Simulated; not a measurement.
A nudged elastic band was laid between two geometries of C2H3ClO (7 atoms, charge 0, multiplicity 1).

Level of theory: RKS PBE0-D4/def2-SVP.

- movable images: 5
- climbing image: yes
- spring: 5.0 eV/Å²
- optimiser: fire
- start path: through a guess of the saddle point
- force threshold: 0.05 eV/Å
- iteration limit: 60
- end points: relaxed

Initial state:

```xyz
7
Properties=species:S:1:pos:R:3
Cl -2.039 0.544 -0.034
C -0.394 0.140 -0.520
C 0.622 -0.137 0.488
O 0.029 -1.153 -0.311
H -0.157 0.592 -1.490
H 0.322 -0.130 1.542
H 1.678 0.076 0.280
```

Final state:

```xyz
7
Properties=species:S:1:pos:R:3
Cl -1.813 1.265 0.862
C -0.911 0.514 -0.371
C 0.267 -0.164 0.180
O 0.913 -0.997 -0.716
H 0.620 -0.734 -1.599
H 0.102 -0.689 1.141
H 0.884 0.737 0.457
```

What changes between the two ends?

Bonds broken: C2–O4, C2–H5. Bonds formed: O4–H5.

Give the energies along the band, and the barrier.

It converged. The highest image is number 3 of 0 to 6, 295.3 kJ/mol above the first end and 63.0 kJ/mol above the last; the last end lies 232.3 kJ/mol above the first. Neighbouring images differ by up to 1.6 eV, so the band resolves the path poorly. Another band between the same ends (5 images) ends at a top of the same energy, where a vibrational analysis finds 1 clearly imaginary mode. The orbitals stay closed-shell, which can raise the energy where a bond breaks towards radicals; this wasn't checked here.

```json
{"image": "0", "path coordinate (Å)": "0.00", "energy (kJ/mol)": "0.0", "C2–O4 (Å)": "1.38", "C2–H5 (Å)": "1.10", "O4–H5 (Å)": "2.11"}
{"image": "1", "path coordinate (Å)": "0.42", "energy (kJ/mol)": "43.4", "C2–O4 (Å)": "1.42", "C2–H5 (Å)": "1.08", "O4–H5 (Å)": "1.89"}
{"image": "2", "path coordinate (Å)": "0.84", "energy (kJ/mol)": "195.2", "C2–O4 (Å)": "1.63", "C2–H5 (Å)": "1.12", "O4–H5 (Å)": "1.55"}
{"image": "3", "path coordinate (Å)": "1.25", "energy (kJ/mol)": "295.3", "C2–O4 (Å)": "1.81", "C2–H5 (Å)": "1.36", "O4–H5 (Å)": "1.15"}
{"image": "4", "path coordinate (Å)": "1.94", "energy (kJ/mol)": "259.2", "C2–O4 (Å)": "2.12", "C2–H5 (Å)": "2.04", "O4–H5 (Å)": "0.98"}
{"image": "5", "path coordinate (Å)": "2.62", "energy (kJ/mol)": "249.1", "C2–O4 (Å)": "2.30", "C2–H5 (Å)": "2.18", "O4–H5 (Å)": "0.97"}
{"image": "6", "path coordinate (Å)": "3.29", "energy (kJ/mol)": "232.3", "C2–O4 (Å)": "2.39", "C2–H5 (Å)": "2.33", "O4–H5 (Å)": "0.97"}
```

What is the geometry of the highest image?


```xyz
7
Properties=species:S:1:pos:R:3
Cl -2.042 0.675 0.198
C -0.440 0.668 -0.426
C 0.548 -0.070 0.402
O 0.216 -1.005 -0.610
H -0.035 -0.200 -1.390
H 0.223 -0.418 1.391
H 1.591 0.283 0.389
```

The band took 35 iterations and of the order of 7 core-minutes.

Time of the run: 6.8 min on 1 thread of Arm Neoverse V1 (shared host), peak memory 0.15 GiB.
